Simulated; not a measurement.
**singlet C2H2Cl− at 3 levels**

We compute a comparison of 3 runs (r2SCAN0/STO-3G, revPBE/STO-3G, CCSDT(Q)/STO-3G) of singlet C2H2Cl−. 

Program for the calculation: unnamed code.

55 further runs of the same task are left out: 55 set aside as unsound or not needed.

## (1) The system as given

C2H2Cl−: 5 atoms, total charge -1, spin state singlet. SMILES of the parent species: `C=[C]Cl`. Geometry: relaxed at GFN2-xTB. That shape belongs to the parent species and isn't relaxed for this state.

Bond lengths: C1–C2 1.299 Å, C2–Cl3 1.654 Å, C1–H4 1.089 Å, C1–H5 1.077 Å. Angles: C1–C2–Cl3 137.0°, C2–C1–H4 124.3°, C2–C1–H5 120.3°, H4–C1–H5 115.4°.

## (2) A single-point energy at r2SCAN0/STO-3G (run 1)

Input file input.yaml:

```yaml
crystal:
  periodic: [false, false, false]
  atoms:
    - {symbol: C, position_ang: [0.543300, -0.125680, 0.133840]}
    - {symbol: C, position_ang: [-0.747860, -0.264860, 0.102550]}
    - {symbol: Cl, position_ang: [-2.035240, 0.544120, -0.547680]}
    - {symbol: H, position_ang: [1.085600, 0.686600, -0.348510]}
    - {symbol: H, position_ang: [1.154190, -0.840180, 0.659800]}
basis:
  gaussian:
    orbitals: STO-3G
total_charge: -1
hamiltonian:
  xc: {name: r2SCAN0}
accuracy: high
```

On the command line:

```sh
dft run input.yaml --threads 1 --pin off --max-ram 2610MiB --events-out events.jsonl --progress --plain --runs-dir runs
```

The log of the run:

```text
Warning: RAYON_NUM_THREADS=1 ignored (pool sized by the plan → 1); use --threads N
Functional definition: r2SCAN0
  name "r2SCAN0"
  parameter a = 0.25
  parameter k0 = 0.174
  parameter k1 = 0.065
  parameter a1 = 4.9479
  exchange = (1 - a)*r2scan_x(k0 = k0, k1 = k1, a1 = a1) + a*exact_x
  correlation = r2scan_c
372 factors; integrals over basis functions are off by at most 2.7e-8 eV
mean field evaluation 1: about -14458.5016 eV, gradient 6.0e0 eV
mean field evaluation 2: about -14458.6295 eV, gradient 3.4e0 eV
mean field evaluation 4: about -14458.6609 eV, gradient 1.4e-1 eV
mean field evaluation 8: about -14458.6498 eV, gradient 6.9e-3 eV
mean field evaluation 16: about -14458.6498 eV, gradient 7.7e-8 eV
mean field -14458.64980812 eV, -531.3455800235 hartree, gradient 7.7e-8 eV, S^2 0.000000; 0 other end points of the search recorded, 0 dependent functions left out
reference -14458.64980837 eV, -531.3455800327 hartree; 16, 16 occupied and 5, 5 virtual orbitals, 372 factors
Total energy: -14458.64980837 eV, -531.3455800327 hartree
```

It took 2.5 s on 1 thread of Arm Neoverse V1, shared host; peak memory 0.13 GiB.

## (3) The energy at revPBE/STO-3G (run 2)

Input file molecule.yaml:

```yaml
crystal:
  periodic: [false, false, false]
  atoms:
    - {symbol: C, position_ang: [0.543300, -0.125680, 0.133840]}
    - {symbol: C, position_ang: [-0.747860, -0.264860, 0.102550]}
    - {symbol: Cl, position_ang: [-2.035240, 0.544120, -0.547680]}
    - {symbol: H, position_ang: [1.085600, 0.686600, -0.348510]}
    - {symbol: H, position_ang: [1.154190, -0.840180, 0.659800]}
basis:
  gaussian:
    orbitals: STO-3G
hamiltonian:
  xc: {name: revPBE}
total_charge: -1
accuracy: high
```

On the command line:

```sh
dft run molecule.yaml --threads 1 --pin off --max-ram 2610MiB --events-out events.jsonl --progress --plain --runs-dir runs
```

The log of the run:

```text
Warning: RAYON_NUM_THREADS=1 ignored (pool sized by the plan → 1); use --threads N
Functional definition: revPBE
  name "revPBE"
  parameter kappa = 1.245
  parameter beta = 0.06672455060314922
  exchange = pbe_x(kappa = kappa, mu = beta*pi^2/3)
  correlation = pbe_c(beta = beta)
372 factors; integrals over basis functions are off by at most 2.7e-8 eV
mean field evaluation 1: about -14456.8419 eV, gradient 6.7e0 eV
mean field evaluation 2: about -14456.9986 eV, gradient 3.6e0 eV
mean field evaluation 4: about -14457.0387 eV, gradient 2.7e-1 eV
mean field evaluation 8: about -14456.9836 eV, gradient 2.0e-2 eV
mean field evaluation 16: about -14456.9836 eV, gradient 1.4e-7 eV
mean field -14456.98355888 eV, -531.2843464935 hartree, gradient 3.4e-8 eV, S^2 0.000000; 0 other end points of the search recorded, 0 dependent functions left out
reference -14456.98356092 eV, -531.2843465683 hartree; 16, 16 occupied and 5, 5 virtual orbitals, 372 factors
Total energy: -14456.98356092 eV, -531.2843465683 hartree
```

Wall time 1.2 s (1 thread of Arm Neoverse V1, shared host); peak memory 0.093 GiB.

## (4) A single-point energy at CCSDT(Q)/STO-3G (run 3)

Input file input.yaml:

```yaml
crystal:
  periodic: [false, false, false]
  atoms:
    - symbol: C
      position_ang: [0.543300, -0.125680, 0.133840]
    - symbol: C
      position_ang: [-0.747860, -0.264860, 0.102550]
    - symbol: Cl
      position_ang: [-2.035240, 0.544120, -0.547680]
    - symbol: H
      position_ang: [1.085600, 0.686600, -0.348510]
    - symbol: H
      position_ang: [1.154190, -0.840180, 0.659800]
basis:
  gaussian:
    orbitals: STO-3G
total_charge: -1
correlation:
  method: ccsdt_q
  frozen_orbitals: {C: 1, Cl: 5, H: 0}
accuracy: high
scf:
  omitted_lower_state_checks: [cluster_reference, increment]
```

On the command line:

```sh
dft run input.yaml --threads 1 --pin off --max-ram 2610MiB --events-out events.jsonl --progress --plain --runs-dir runs
```

The log of the run, cut to the lines that bear on the results:

```text
Warning: RAYON_NUM_THREADS=1 ignored (pool sized by the plan → 1); use --threads N
Functional definition: HF
  name "HF"
[...]
372 factors; integrals over basis functions are off by at most 2.7e-8 eV
[...]
mean field -14428.81488310 eV, -530.2491667521 hartree, gradient 2.0e-8 eV, S^2 0.000000; 0 other end points of the search recorded, 0 dependent functions left out
7 core orbitals not correlated: weight in the atoms' cores, before any rotation towards them, 1.000 or more for the frozen orbitals, at most 0.000 for the correlated occupied ones
reference -14428.81488310 eV, -530.2491667521 hartree; 9, 9 occupied and 5, 5 virtual orbitals, 372 factors
second order -2.74240253 eV of doubles, -0.00000000 eV of singles
cycle   1  -3.20225526 eV  change   -4.6e-1 eV  update   7.1e-2
[...]
cycle  23  -3.57209004 eV  change   -2.0e-9 eV  update   1.8e-9
perturbative correction -0.00608970 eV, -0.0002237924 hartree
Total energy: -14432.39306284 eV, -530.3806624320 hartree
Checks for a lower state left out: cluster_reference, increment
```

Wall time 0.46 s (1 thread of Arm Neoverse V1, shared host).

## (5) All runs side by side

| run | level | frozen core orbitals | energy (Eh) | wall time |
| --- | --- | --- | --- | --- |
| 1 | r2SCAN0/STO-3G | – | -531.345580 | 2.5 s |
| 2 | revPBE/STO-3G | – | -531.284347 | 1.2 s |
| 3 | CCSDT(Q)/STO-3G | 7 | -530.380662 | 0.46 s |

## (6) Outcome

```
                                          quantity          value
                               run 3: total energy  -530.38066 Eh
run 3: correlation energy (7 core orbitals frozen)     -131.5 mEh
                              run 3: T1 diagnostic          0.013
```

In words: Totals of different functionals can't be ranked against each other. In runs 1, 2, 3 the basis is minimal, so the values are rough. All runs together took 4.2 s, the longest 2.5 s.
